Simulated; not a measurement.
Program: an electronic-structure code.

The input (input.yaml):

```yaml
crystal:
  periodic: [false, false, false]
  atoms:
    - { symbol: O, position_ang: [-0.742092, 1.59732, 0.175043] }
    - { symbol: C, position_ang: [0.468477, 1.145562, 0.182039] }
    - { symbol: C, position_ang: [0.774158, -0.242363, 0.009139] }
    - { symbol: C, position_ang: [-0.266898, -1.138149, -0.173027] }
    - { symbol: O, position_ang: [-1.55925, -0.759355, -0.194781] }
    - { symbol: H, position_ang: [1.294103, 1.86552, 0.327714] }
    - { symbol: H, position_ang: [1.80695, -0.589529, 0.020359] }
    - { symbol: H, position_ang: [-0.122296, -2.213119, -0.312168] }
    - { symbol: H, position_ang: [-1.564653, 0.287812, -0.051419] }
basis:
  gaussian: { orbitals: "6-31G" }
hamiltonian:
  xc: pbe
  dispersion: d4
neb:
  order_check: false
  images: 7
  f_tol: 0.2
  max_iterations: 8
  initial_path: idpp
  final_atoms:
    - { symbol: O, position_ang: [-0.742092, 1.59732, 0.175043] }
    - { symbol: C, position_ang: [0.468477, 1.145562, 0.182039] }
    - { symbol: C, position_ang: [0.774158, -0.242363, 0.009139] }
    - { symbol: C, position_ang: [-0.266898, -1.138149, -0.173027] }
    - { symbol: O, position_ang: [-1.55925, -0.759355, -0.194781] }
    - { symbol: H, position_ang: [1.294103, 1.86552, 0.327714] }
    - { symbol: H, position_ang: [1.80695, -0.589529, 0.020359] }
    - { symbol: H, position_ang: [-0.122296, -2.213119, -0.312168] }
    - { symbol: H, position_ang: [-1.564653, 0.287812, -0.051419] }
```

Run as:

```bash
$ dft run input.yaml --threads 1 --pin off --max-ram 2048MiB --backend cpu --events-out ev --progress --plain --runs-dir out
```

Problem. What happens when this is run?

Solution. The input was rejected before any iteration.

```
Error: invalid value for `neb.final_atoms`: is identical to crystal.atoms — the two endpoints must differ for a path to exist
```

Timing: the PBE-D4/6-31G path search behind this (9 atoms in its input) lasted 0.06 s of wall time on one thread of AMD EPYC 7R43 (Zen 3). The host was shared, so the time is rough. The program was a development build.
